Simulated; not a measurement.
**Grey arsenic (A7): B3LYP after BLYP**

Aim: see what exact exchange does to the levels, and what it costs. Spin polarisation is left out. The geometry was relaxed under BLYP beforehand and is kept. Exact exchange is dear, so the k-mesh is coarse, and BLYP is run on the same mesh for comparison.

Method: DFT, plane waves (420 eV) with PBE-made PAW files, scalar-relativistic; functionals as named at each step.

### 1 The starting structure

Symmetry: R-3m, No. 166, trigonal system. Conventional cell: a = 3.706 Å, b = 3.706 Å, c = 23.308 Å, α = 90.00°, β = 90.00°, γ = 120.00°. As (site symmetry 3m) is surrounded by 3 As at 2.55 Å.

Coordinates:

```
CELL_PARAMETERS angstrom
1.85287 1.06975 7.76931
-1.85287 1.06975 7.76931
0.00000 -2.13951 7.76931
ATOMIC_POSITIONS crystal
As 0.80362 0.80362 0.80362
As 0.19638 0.19638 0.19638
```

### 2 BLYP on the coarse mesh

The run with BLYP.

Contents of input.yaml:

```yaml
crystal:
  lattice:
    - [1.8528694177, 1.0697546571, 7.7693147908]
    - [-1.8528694177, 1.0697546571, 7.7693147908]
    - [0.0, -2.1395093141, 7.7693147908]
  atoms:
    - { symbol: As, position: [0.8036247018, 0.8036247018, 0.8036247018] }
    - { symbol: As, position: [0.1963752982, 0.1963752982, 0.1963752982] }
hamiltonian:
  xc: blyp
  pseudopotentials:
    kind: paw
    paw:
      As: "pseudopotentials/As.paw"
basis:
  ecutwfc: 420
  fft_grid_basis: typed
kpoints:
  mp_grid: { grid: [5, 5, 5], shift: [0, 0, 0] }
magnetization:
  spin_polarized: false
scf:
  occupations: { method: fermi_dirac, width: 0.1 }
```

Output, cut to the lines that bear on the results:

```text
Warning: RAYON_NUM_THREADS=4 ignored (pool sized by the plan → 4); use --threads N
[...]
Pseudopotentials: kind: paw
Pseudopotential: As, paw, valence charge 15, recommended cutoff 420 eV (normal), <dir>
Functional definition: BLYP
[...]
Crystal: 2 atoms, lattice volume = 92.398 Å³
Basis set: ecut = 420 eV, 1795 PW (Γ), exchange–correlation on 108×108×108 points (8 copies of the dense FFT grid, shifted against one another)
Bands: 19, of which v1, the nominal top of the filled ones, is band 15 counted from 1 (14 counted from 0)
Symmetry: 12 space group operations
Space group: R-3m (ITA 166), of the structure as read, at distance tolerance 4.5e-5 Å
k-points: 19 of 125
[...]
SCF iter   1: F=—  HF=-9733.582052 eV  |F-HF|=—  |Δ(HF+E_count)|=         —  Δρ=3.82e-3  dr2=1.17e-2  ethr=1.77e-3  ⟨swp⟩=5.5  Hψ=1697  notcnv=0
[...]
SCF iter   6: F=-9733.578056 eV  HF=-9733.578056 eV  |F-HF|=1.41e-8  |Δ(HF+E_count)|=   5.19e-8  Δρ=8.25e-6  dr2=5.19e-8  ethr=3.33e-10  ⟨swp⟩=3.0  Hψ=898  notcnv=0
[...]
SCF converged after 6 iterations
Free energy (F): -9733.578056 eV
[...]
E sigma→0 (E₀):  -9733.578009 eV
Entropy (-TS):   -0.000096 eV (-0.048 meV/atom)
Fermi energy:    2.701610 eV
[...]
```

Run time: 0.39 s. Hardware: 4 threads of an x86-64 CPU, shared host; peak memory 0.55 GiB.

### 3 B3LYP, coarse mesh

The run with B3LYP.

Changes to input.yaml since step 2:

```diff
@@ -9,3 +9,3 @@
 hamiltonian:
-  xc: blyp
+  xc: b3lyp
   pseudopotentials:
```

Output, cut to the lines that bear on the results:

```text
Warning: RAYON_NUM_THREADS=4 ignored (pool sized by the plan → 4); use --threads N
[...]
[... 2 set-up lines as earlier in the session ...]
Functional definition: B3LYP
[...]
Crystal: 2 atoms, lattice volume = 92.398 Å³
Basis set: ecut = 420 eV, 1795 PW (Γ), exchange–correlation on 108×108×108 points (8 copies of the dense FFT grid, shifted against one another)
Bands: 19, of which v1, the nominal top of the filled ones, is band 15 counted from 1 (14 counted from 0)
[... 2 set-up lines as earlier in the session ...]
k-points: 19 of 125
[...]
SCF iter   1: F=—  HF=-9728.887436 eV  |F-HF|=—  |Δ(HF+E_count)|=         —  Δρ=3.78e-3  dr2=1.08e-2  ethr=1.77e-3  ⟨swp⟩=10.1  Hψ=1591  notcnv=0  reapply=2
[...]
SCF 1 stopped early in 3 iterations: F = -9728.884377 eV  dr2 = 1.28e-5
[...]
hybrid outer 2: dexx = +6.017e-7 eV, tail = 6.35e-8 eV, Δε = 3.23e-3 eV (about 2.20e-4 eV left of the loop's levels)
hybrid SCF converged: 2 outer / 9 inner (+3 warm-up), last move |dexx| = 6.02e-7 eV, tail = 6.35e-8 eV
Stability not checked: this state was not tested for a lower state beside it, because the functional holds exact exchange (a hybrid, or Hartree-Fock), whose exchange loop this test does not read (fock_operator; see scf.lower_state_search)
Free energy (F): -9731.468191 eV
Frozen-core exchange: fock
[...]
E sigma→0 (E₀):  -9731.468191 eV
Entropy (-TS):   -0.000001 eV (-0.000 meV/atom)
Fermi energy:    2.436949 eV
[...]
--- Band table (eV; the first three rows and the last of 19) ---
  k-point 0: bands = ["-36.8636", "-36.8636", "-36.8298", "-36.8298", "-36.7765", "-36.7632", "-36.7632", "-36.7274", "-36.7213", "-36.7213", "-13.0056", "-6.5524", "0.6846", "1.0149", "1.0149", "3.8784"]
[...]
  guard bands above this table: 3 of the run's 19 bands. The solve was not asked for them (output.publish_guard_bands: true or output.eigenvalues: true publishes all)
```

It took 9.8 s on 4 threads of an x86-64 CPU, shared host; peak memory 2.2 GiB.

### 4 The functionals compared

```
functional  gap on the mesh  Fermi energy (eV)  SCF cycles  exchange loops  CPU time
      BLYP          1.62 eV              2.702           6               -     1.1 s
     B3LYP          2.73 eV              2.437          12               2      36 s
```

### 5 Summary of results

```
                         quantity    value
                        BLYP: gap  1.62 eV
                       B3LYP: gap  2.73 eV
B3LYP: SCF cycles, exchange loops    12, 2
B3LYP: CPU time over that of BLYP       31
```

Exact exchange widens the gap from 1.62 eV (BLYP) to 2.73 eV (B3LYP). B3LYP cost 31 times the CPU time of BLYP. The exchange operator of B3LYP was renewed in 2 outer loops. The cell taken over is 115 % larger than the measured one (21.53 Å³/atom, COD); without dispersion its layers, chains or molecules have drifted apart, so it no longer stands for the bulk solid. Real arsenic in this structure is a semimetal; the gap seen here comes from the mesh, the geometry or the functional. The total energies in the logs cannot be compared from one functional to another.
